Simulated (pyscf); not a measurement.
# Four-centre exchange: F–GeH(F)–F (SMILES [F][GeH]([F])[F]) + NH₃ (SMILES N) → HF (SMILES F) + H₂N–GeH(F)–F (SMILES [NH2][GeH]([F])[F])

Gas phase, singlet surface, charge 0. Bonds broken: F1–Ge2, N6–H7. Bonds formed: F1–H7, Ge2–N6. Single points on ωB97X-D3(BJ)/def2-SVP structures (PySCF, gas phase).

Transition state (Å):

```xyz
9

F     -0.6705    -1.4995     0.7726
Ge    -0.1133     0.2617    -0.2983
F      1.4990    -0.0144     0.2430
F      0.0698     1.9003    -0.8934
H     -0.6651    -0.4526    -1.5130
N     -1.1496     0.6693     1.2648
H     -1.1074    -0.5895     1.3590
H     -0.6131     1.2149     1.9416
H     -2.0388     1.1403     1.0972
```

One imaginary mode, 746i cm⁻¹; descent along it reached the two sides named, in the forms told below.

```csv
bond,change,reactant side (Å),saddle,product side
F1–Ge2,breaks,1.755,2.135,2.8
N6–H7,breaks,1.020,1.263,1.742
F1–H7,forms,2.360,1.167,0.951
Ge2–N6,forms,2.182,1.919,1.836
```

Electronic energies relative to the separated reactants (kJ/mol):

```csv
level,barrier,reaction energy,reverse barrier
ωB97X-D3(BJ)/def2-TZVP,43.0,+44.1,-1.1
PBE/def2-TZVP,33.0,+50.6,-17.6
r²SCAN/def2-TZVP,35.9,+52.7,-16.7
B3LYP-D3(BJ)/def2-TZVP,45.9,+48.6,-2.7
PBE0-D3(BJ)/def2-TZVP,35.1,+43.0,-8.0
M06-2X/def2-TZVP,45.3,+47.4,-2.1
ωB97M-D3(BJ)/def2-TZVP,47.1,+47.0,0.0
HF/def2-TZVP,113.6,+53.2,60.5
```

With ωB97M-D3(BJ)/def2-TZVP energies and thermal terms (ideal gas, 1 atm, RRHO with modes under 100 cm⁻¹ raised to 100, one conformer, R ln 2 for chiral ones without a mode under 150 cm⁻¹), in kJ/mol:

```csv
T (K),ΔH‡,ΔG‡,ΔH,ΔG
298,41.9,86.2,+43.7,+41.4
600,42.7,131.0,+47.2,+37.7
900,45.6,174.6,+49.9,+32.3
1200,49.0,217.1,+52.0,+26.1
```

On the reactant side the descent ends in an adduct with a Ge–N contact, 51.8 kJ/mol under the separated species and 94.8 kJ/mol under the saddle at ωB97X-D3(BJ)/def2-TZVP. On the product side the descent ends in a bound adduct, 37.1 kJ/mol under the separated species and 36.0 kJ/mol under the saddle at ωB97X-D3(BJ)/def2-TZVP. At ωB97X-D3(BJ)/def2-TZVP, PBE, r²SCAN, B3LYP-D3(BJ), PBE0-D3(BJ), M06-2X the saddle lies under the separated products, which points to a path from their complex (located at ωB97X-D3(BJ) alone), and parting the products costs more than the saddle. What is counted as formed (Ge–N) is already present as a longer contact in the reactant adduct; forming that adduct is a step of its own. One saddle was located; it need not be the lowest between these sides. Elements up to Kr have no core potential and no relativistic terms here.
